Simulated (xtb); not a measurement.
**C4H8N+ (SMILES CC#[N+]CC): GFN2-xTB**

Aim: the vertical ionisation energy of C4H8N+ at GFN2-xTB, from 2 runs. 

The calculation is run with xtb 6.7.1.

2 further runs of the same task are left out: 2 set aside as unsound or not needed.

### Step 1. The structure to begin with

C4H8N+: 13 atoms, total charge +1, spin state singlet. As SMILES, `CC#[N+]CC`. The shape is that of a GFN2-xTB optimisation.

Bond lengths: C1–C2 1.402 Å, C2–N3 1.150 Å, N3–C4 1.387 Å, C4–C5 1.527 Å, C1–H6 1.093 Å, C1–H7 1.093 Å, C1–H8 1.093 Å, C4–H9 1.095 Å, C4–H10 1.095 Å, C5–H11 1.087 Å, C5–H12 1.087 Å, C5–H13 1.086 Å. Some angles: C1–C2–N3 178.7°, C2–N3–C4 175.8°, N3–C4–C5 110.9°, C2–C1–H6 110.2°, C2–C1–H7 109.9°, C2–C1–H8 110.1°, N3–C4–H9 107.5°, N3–C4–H10 107.5°, C5–C4–H9 110.9°, C5–C4–H10 110.9°.

### Step 2. Energy and forces at GFN2-xTB

Input file detailed.inp:

```
$chrg 1
$spin 0
$end
```

Input file coord:

```
$coord angs
    -2.3286000     0.0852500     1.1751500  C
    -1.0191100     0.2325700     0.6975700  C
     0.0600200     0.3704600     0.3242400  N
     1.3423100     0.4646400    -0.1957400  C
     1.5676200    -0.5830100    -1.2832700  C
    -2.3148400    -0.2154600     2.2257600  H
    -2.8522200    -0.6792300     0.5953000  H
    -2.8696300     1.0305600     1.0832700  H
     1.4623500     1.4761900    -0.5966400  H
     2.0450600     0.3263100     0.6320600  H
     1.4512400    -1.5882300    -0.8875500  H
     0.8757100    -0.4428100    -2.1091700  H
     2.5800900    -0.4772500    -1.6609800  H
$end
```

On the command line:

```sh
xtb coord --json --grad --gfn 2 --input detailed.inp --parallel 1 | tee coord.out
```

Standard output:

```text
* xtb version 6.7.1
[...]
          :  # basis functions                  28          :
[...]
          :  # electrons                        28          :
[...]
          :  Hamiltonian                  GFN2-xTB          :
[...]
          :  net charge                          1          :
          :  unpaired electrons                  0          :
[...]
   *** convergence criteria satisfied after 10 iterations ***
[...]
         ::                     SUMMARY                     ::
         :::::::::::::::::::::::::::::::::::::::::::::::::::::
         :: total energy             -15.108458439719 Eh    ::
         :: gradient norm              0.000597475669 Eh/a0 ::
         :: HOMO-LUMO gap              4.588120460606 eV    ::
         ::.................................................::
         :: SCC energy               -15.403982352340 Eh    ::
         :: -> isotropic ES            0.097661483875 Eh    ::
         :: -> anisotropic ES         -0.017521545248 Eh    ::
         :: -> anisotropic XC          0.023159527882 Eh    ::
         :: -> dispersion             -0.004769685584 Eh    ::
         :: repulsion energy           0.295523912621 Eh    ::
         :: add. restraining           0.000000000000 Eh    ::
         :: total charge               1.000000000000 e     ::
         :::::::::::::::::::::::::::::::::::::::::::::::::::::
[...]
        14        2.0000           -0.6123094             -16.6618 (HOMO)
        15                         -0.4436991             -12.0737 (LUMO)
[...]
     #   Z          covCN         q      C6AA      α(0)
     1   6 C        3.753    -0.127    23.000     6.839
     2   6 C        1.893     0.154    27.379     8.451
     3   7 N        1.826     0.085    20.401     6.693
     4   6 C        3.734    -0.004    20.732     6.498
     5   6 C        3.756    -0.126    22.964     6.833
     6   1 H        0.924     0.165     1.292     1.778
     7   1 H        0.924     0.166     1.286     1.773
     8   1 H        0.924     0.166     1.292     1.777
     9   1 H        0.924     0.130     1.533     1.936
    10   1 H        0.924     0.130     1.532     1.936
    11   1 H        0.925     0.080     1.983     2.202
    12   1 H        0.925     0.079     1.985     2.203
    13   1 H        0.925     0.099     1.790     2.092
[...]
     #   Z sym  total        # sym  WBO       # sym  WBO       # sym  WBO
 ---------------------------------------------------------------------------
     1   6 C    3.962 --     2 C    1.177     6 H    0.900     8 H    0.899
                             7 H    0.898
     2   6 C    3.932 --     3 N    2.495     1 C    1.177
     3   7 N    3.730 --     2 C    2.495     4 C    1.021
     4   6 C    3.920 --     3 N    1.021     5 C    0.975    10 H    0.922
                             9 H    0.922
     5   6 C    3.969 --    12 H    0.982    11 H    0.982     4 C    0.975
                            13 H    0.970
     6   1 H    0.973 --     1 C    0.900
     7   1 H    0.972 --     1 C    0.898
     8   1 H    0.972 --     1 C    0.899
     9   1 H    0.983 --     4 C    0.922
    10   1 H    0.983 --     4 C    0.922
[...]
molecular dipole:
                 x           y           z       tot (Debye)
 q only:       -0.929       0.333       0.748
   full:       -1.031       0.374       0.833       3.502
molecular quadrupole (traceless):
[...]
          | TOTAL ENERGY              -15.108458439719 Eh   |
          | GRADIENT NORM               0.000597475669 Eh/α |
          | HOMO-LUMO GAP               4.588120460606 eV   |
           -------------------------------------------------
[...]
```

Standard error:

```text
normal termination of xtb
```

Wall time 0.051 s (1 thread of Intel Xeon Platinum 8375C at 2.90GHz (Ice Lake), shared host).

### Step 3. Doublet [C4H8N]2+ at the same level

Input file .CHRG:

```
2
```

Input file .UHF:

```
1
```

Input file start.xyz:

```xyz
13
C4H8N
C     -2.328600     0.085250     1.175150
C     -1.019110     0.232570     0.697570
N      0.060020     0.370460     0.324240
C      1.342310     0.464640    -0.195740
C      1.567620    -0.583010    -1.283270
H     -2.314840    -0.215460     2.225760
H     -2.852220    -0.679230     0.595300
H     -2.869630     1.030560     1.083270
H      1.462350     1.476190    -0.596640
H      2.045060     0.326310     0.632060
H      1.451240    -1.588230    -0.887550
H      0.875710    -0.442810    -2.109170
H      2.580090    -0.477250    -1.660980
```

On the command line:

```sh
xtb --grad --gfn 2 -- start.xyz > out.txt
```

Standard output, cut to the lines that bear on the results:

```text
* xtb version 6.7.1
[...]
          :  # basis functions                  28          :
[...]
          :  # electrons                        27          :
[...]
          :  Hamiltonian                  GFN2-xTB          :
[...]
          :  net charge                          2          :
          :  unpaired electrons                  1          :
[...]
   *** convergence criteria satisfied after 12 iterations ***
[...]
         ::                     SUMMARY                     ::
         :::::::::::::::::::::::::::::::::::::::::::::::::::::
         :: total energy             -14.388462129808 Eh    ::
         :: gradient norm              0.095436079204 Eh/a0 ::
         :: HOMO-LUMO gap              5.124194893595 eV    ::
         ::.................................................::
         :: SCC energy               -14.683986042428 Eh    ::
         :: -> isotropic ES            0.371671150119 Eh    ::
         :: -> anisotropic ES         -0.043976470424 Eh    ::
         :: -> anisotropic XC          0.025027581503 Eh    ::
         :: -> dispersion             -0.003992477773 Eh    ::
         :: repulsion energy           0.295523912621 Eh    ::
         :: add. restraining           0.000000000000 Eh    ::
         :: total charge               2.000000000000 e     ::
         :::::::::::::::::::::::::::::::::::::::::::::::::::::
[...]
        14        1.0007           -0.8231699             -22.3996 (HOMO)
        15                         -0.6348592             -17.2754 (LUMO)
[...]
molecular dipole:
                 x           y           z       tot (Debye)
 q only:       -0.305       0.222       0.364
   full:       -0.366       0.266       0.433       1.593
molecular quadrupole (traceless):
[...]
          | TOTAL ENERGY              -14.388462129808 Eh   |
          | GRADIENT NORM               0.095436079204 Eh/α |
          | HOMO-LUMO GAP               5.124194893595 eV   |
           -------------------------------------------------
[...]
```

Standard error:

```text
normal termination of xtb
```

Wall time 0.051 s (1 thread of Intel Xeon Platinum 8375C at 2.90GHz (Ice Lake), shared host).

### Step 4. What came out

At GFN2-xTB:

```
                                            quantity          value
                        singlet C4H8N+: total energy   -15.10846 Eh
                         singlet C4H8N+: HOMO energy      -16.66 eV
                         singlet C4H8N+: LUMO energy      -12.07 eV
                       singlet C4H8N+: HOMO–LUMO gap        4.59 eV
                   singlet C4H8N+: dispersion energy  -12.52 kJ/mol
            singlet C4H8N+: largest force on an atom     0.019 eV/Å
      singlet C4H8N+: mean polarisability (D4 model)     51.0 bohr³
                     doublet [C4H8N]2+: total energy   -14.38846 Eh
      doublet [C4H8N]2+: HOMO energy (partly filled)      -22.40 eV
                      doublet [C4H8N]2+: LUMO energy      -17.28 eV
                doublet [C4H8N]2+: dispersion energy  -10.48 kJ/mol
         doublet [C4H8N]2+: largest force on an atom     2.493 eV/Å
   doublet [C4H8N]2+: mean polarisability (D4 model)     47.0 bohr³
vertical ionisation energy (to the doublet dication)      19.592 eV
```

**Reading.** The vertical ionisation energy comes to 19.59 eV (452 kcal/mol). No empirical shift is applied, and without it xTB methods put this difference several eV too high. Mulliken charges (singlet C4H8N+) run from -0.13 on C1 to +0.17 on H7.
